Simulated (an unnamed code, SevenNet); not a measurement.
# How the lattice constant a of 1T (CdI2-type) PdTe₂ moves with the method

No measured value is used here.

```csv
level (code),value (Å)
SevenNet-l3i5,4.110
LDA (unnamed code),4.009
PBE (unnamed code),4.102
rVV10 (unnamed code),4.137
PBE0 (unnamed code),?
```

Problem. What belongs in the gaps?

Solution. 
- PBE0 (unnamed code), value (Å): 4.059

LDA: LDA has no dispersion term either, though it tends to give short spacings of layers, chains or molecules. PBE, PBE0: the cell comes from a level without a dispersion term, which matters for the spacing of layers, chains or molecules. Cutoffs and k meshes differ between the levels. The unnamed code's density-functional and Hartree–Fock values are scalar-relativistic unless marked +SOC, with PAW data made under PBE.

Machine-learned potentials (SevenNet-l3i5) are trained on DFT data: a solid inside that data is no test of them.
